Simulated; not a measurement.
The Si1–H2 bond of SiH4 (SMILES [SiH4]) is stretched (multiplicity 1, the rest rigid).
Geometry at rest (charge 0, multiplicity 1):
```xyz
5

Si     0.000     0.000     0.000
H     -0.184    -1.146    -0.918
H     -0.739     1.172    -0.521
H      1.440     0.328     0.098
H     -0.518    -0.354     1.341
```

Cores are frozen in the correlated methods.

The values were computed with an electronic-structure code (Gaussian basis) for Hartree–Fock, density functionals and correlated methods. Values without a source in brackets are computed.

FIC-MRCISD+Q on CASSCF(2,2)/cc-pV(T+d)Z, total energies (hartree):

```json
[
 {"R (Å)": "1.480", "CASSCF": "-291.276897", "MRCISD": "-291.429202", "weight c² of the reference": "0.92941"},
 {"R (Å)": "2.590", "CASSCF": "-291.181060", "MRCISD": "-291.322364", "weight c² of the reference": "0.92928"},
 {"R (Å)": "4.737", "CASSCF": "-291.140927", "MRCISD": "-291.278576", "weight c² of the reference": "0.92961"}
]
```

Question: Add the Davidson correction (E_MRCISD − E_CASSCF)(1 − c²)/c² and give the energies above the first point at the three levels.

Answer: 
Corrections (hartree): -0.011567, -0.010753, -0.010423. Above the first point (kcal/mol):
- R = 2.590 Å: CASSCF 60.1, MRCISD 67.0, with the correction 67.6
- R = 4.737 Å: CASSCF 85.3, MRCISD 94.5, with the correction 95.2

The program is an electronic-structure code.
